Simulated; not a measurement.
Rock-salt AgBr, treated with r²SCAN0 (plane waves, PAW).

Run with plane-wave cutoff 600 eV, 6×6×6 k mesh, no spin polarisation, scalar-relativistic PAW data made under PBE.

Computed at the level's own relaxed cell.

Hill averages of the elastic tensor: K = 43.9 GPa, G = 10.7 GPa. Volume 24.331 Å³/atom, mean atomic mass 93.886 u.

Q: Work out the density, the sound velocities of a polycrystal and the elastic Debye temperature at this level.

A: ρ = 1.66054 × 93.886/24.331 = 6.408 g/cm³. v_l = √[(K + 4G/3)/ρ] = 3.013 km/s and v_t = √(G/ρ) = 1.292 km/s. The mean follows from 3/v_m³ = 1/v_l³ + 2/v_t³: v_m = 1.460 km/s. Θ_D = (ħ/k_B) v_m (6π²/V)^(1/3) = 76.38 K Å s/km × 1.460 × 1.3451 Å⁻¹ = 150 K, counting all atoms of the cell.
